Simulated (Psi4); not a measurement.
**[C2H2F2]+ (SMILES [CH2+][C](F)F) at U-wB97X-D/aug-cc-pVDZ (sweep point 4)**

Aim: the vertical ionisation energy of [C2H2F2]+ at U-wB97X-D/aug-cc-pVDZ (sweep point 4), from 2 runs. 

The calculation is run with Psi4 1.11.

## (1) The system as given

[C2H2F2]+: 6 atoms, total charge +1, spin state doublet. As SMILES, `[CH2+][C](F)F`. The shape is that of a GFN2-xTB optimisation. This is one conformer, not always the lowest.

Bond lengths: C1–C2 1.388 Å, C2–F3 1.276 Å, C2–F4 1.276 Å, C1–H5 1.090 Å, C1–H6 1.090 Å. Angles: C1–C2–F3 123.4°, C1–C2–F4 123.5°, F3–C2–F4 113.1°, C2–C1–H5 120.5°, C2–C1–H6 120.4°, H5–C1–H6 119.1°.

## (2) A single-point energy at U-wB97X-D/aug-cc-pVDZ (sweep point 4)

Input file job.dat:

```
memory 1600 MB

molecule geom {
  1 2
  C     -0.311240     0.627880    -0.251470
  C      0.269710    -0.543000     0.216990
  F     -0.401710    -1.524620     0.680470
  F      1.529160    -0.747770     0.228470
  H      0.308060     1.437100    -0.637380
  H     -1.393960     0.750410    -0.237080
  symmetry c1
}

set basis aug-cc-pVDZ
set reference uks
set puream true
set scf_type pk
set dft_radial_points 99
set dft_spherical_points 590
set maxiter 150

energy('wb97x-d')
print_variables()
```

Command:

```sh
$ psi4 -n 1 job.dat job.out
```

job.out:

```text
[...]
  Running in c1 symmetry.
[...]
  Nuclear repulsion =  118.497686943311933
[...]
  Multiplicity = 2
[...]
  Nalpha       = 16
  Nbeta        = 15
[...]
    Number of basis functions: 110
[...]
   @UKS iter   1:  -276.57244857659964   -6.05305e-02   3.59783e-03 ADIIS/DIIS
[...]
   @UKS iter   9:  -276.64788815251683   -4.41556e-08   5.58589e-07 DIIS
[...]
   @S^2 Observed:                7.522587101E-01
[...]
    Orbital Energies [Eh]
    ---------------------
    Alpha Occupied:
       1A    -25.186825     2A    -25.186679     3A    -10.825911
       4A    -10.657615     5A     -1.727676     6A     -1.659716
       7A     -1.209433     8A     -1.047880     9A     -0.985834
      10A     -0.940096    11A     -0.927621    12A     -0.843482
      13A     -0.833318    14A     -0.819803    15A     -0.796209
      16A     -0.674517
    Alpha Virtual:
      17A     -0.238544    18A     -0.123459    19A     -0.083441
      20A     -0.078697    21A     -0.065282    22A     -0.062373
      23A     -0.040279    24A     -0.028042    25A     -0.015128
[...]
  @UKS Final Energy:  -276.64788815251683
   => Energetics <=
    Nuclear Repulsion Energy =            118.4976869433119333
    One-Electron Energy =                -607.0536580889753395
    Two-Electron Energy =                 234.4698214217895611
    DFT Exchange-Correlation Energy =     -22.5608057737145984
    Empirical Dispersion Energy =          -0.0009326549283616
    VV10 Nonlocal Energy =                  0.0000000000000000
    Total Energy =                       -276.6478881525168276
[...]
 Multipole Moments:
 ------------------------------------------------------------------------------------
     Multipole            Electronic (a.u.)      Nuclear  (a.u.)        Total (a.u.)
 ------------------------------------------------------------------------------------
 L = 1.  Multiply by 2.5417464519 to convert [e a0] to [Debye]
 Dipole X            :          1.3745765           -2.0779374           -0.7033609
 Dipole Y            :         -2.7680214            4.1870476            1.4190262
 Dipole Z            :          1.1066595           -1.6742951           -0.5676356
 Magnitude           :                                                    1.6824274
[...]
```

Run time: 36 s. Hardware: 1 thread of Intel Xeon Platinum 8488C (Sapphire Rapids), shared host; peak memory 0.68 GiB.

## (3) Singlet [C2H2F2]2+, same level

Input file calc.in:

```
memory 1.6 GB

molecule system {
  2 1
  C     -0.311240     0.627880    -0.251470
  C      0.269710    -0.543000     0.216990
  F     -0.401710    -1.524620     0.680470
  F      1.529160    -0.747770     0.228470
  H      0.308060     1.437100    -0.637380
  H     -1.393960     0.750410    -0.237080
  symmetry c1
}

set globals {
  basis aug-cc-pVDZ
  puream true
  scf_type pk
  dft_radial_points 99
  dft_spherical_points 590
}

e_tot, wfn = energy('wb97x-d', return_wfn=True)
```

Command:

```sh
$ psi4 -i calc.in -o calc.out -n 1
```

calc.out:

```text
[...]
  Running in c1 symmetry.
[...]
  Nuclear repulsion =  118.497686943311933
[...]
  Multiplicity = 1
[...]
  Nalpha       = 15
  Nbeta        = 15
[...]
    Number of basis functions: 110
[...]
   @RKS iter   1:  -275.85668955286457    6.55229e-01   3.53968e-03 ADIIS/DIIS
[...]
   @RKS iter   9:  -275.93888023495572   -2.25589e-08   1.88414e-07 DIIS
[...]
    Orbital Energies [Eh]
    ---------------------
    Doubly Occupied:
       1A    -25.489726     2A    -25.489624     3A    -11.154086
       4A    -11.054716     5A     -2.015076     6A     -1.945960
       7A     -1.537026     8A     -1.332307     9A     -1.272638
      10A     -1.237967    11A     -1.214262    12A     -1.142260
      13A     -1.115077    14A     -1.109344    15A     -1.088668
[...]
  @RKS Final Energy:  -275.93888023495572
   => Energetics <=
    Nuclear Repulsion Energy =            118.4976869433119333
    One-Electron Energy =                -597.1944889752423933
    Two-Electron Energy =                 225.0829387413770633
    DFT Exchange-Correlation Energy =     -22.3240842894739693
    Empirical Dispersion Energy =          -0.0009326549283616
    VV10 Nonlocal Energy =                  0.0000000000000000
    Total Energy =                       -275.9388802349557182
[...]
 Multipole Moments:
 ------------------------------------------------------------------------------------
     Multipole            Electronic (a.u.)      Nuclear  (a.u.)        Total (a.u.)
 ------------------------------------------------------------------------------------
 L = 1.  Multiply by 2.5417464519 to convert [e a0] to [Debye]
 Dipole X            :          0.7756074           -2.0779374           -1.3023300
 Dipole Y            :         -1.5609753            4.1870476            2.6260723
 Dipole Z            :          0.6235678           -1.6742951           -1.0507273
 Magnitude           :                                                    3.1138958
[...]
```

It took 28 s on 1 thread of Intel Xeon Platinum 8488C (Sapphire Rapids), shared host; peak memory 0.68 GiB.

## (4) What came out

Level: U-wB97X-D/aug-cc-pVDZ (sweep point 4).

| quantity | value |
| --- | --- |
| doublet [C2H2F2]+: total energy | -276.64789 Eh |
| doublet [C2H2F2]+: HOMO energy (highest over α and β) | -18.35 eV |
| doublet [C2H2F2]+: LUMO energy (lowest over α and β) | -10.57 eV |
| doublet [C2H2F2]+: dispersion energy | -2.45 kJ/mol |
| doublet [C2H2F2]+: ⟨S²⟩ | 0.752 |
| singlet [C2H2F2]2+: total energy | -275.93888 Eh |
| singlet [C2H2F2]2+: HOMO energy | -29.62 eV |
| singlet [C2H2F2]2+: LUMO energy | -20.11 eV |
| singlet [C2H2F2]2+: HOMO–LUMO gap | 9.51 eV |
| singlet [C2H2F2]2+: dispersion energy | -2.45 kJ/mol |
| vertical ionisation energy (to the singlet dication) | 19.293 eV |

Removing an electron at fixed nuclei costs 19.29 eV (445 kcal/mol). Only the singlet of the ionised species was computed; a triplet could lie lower.
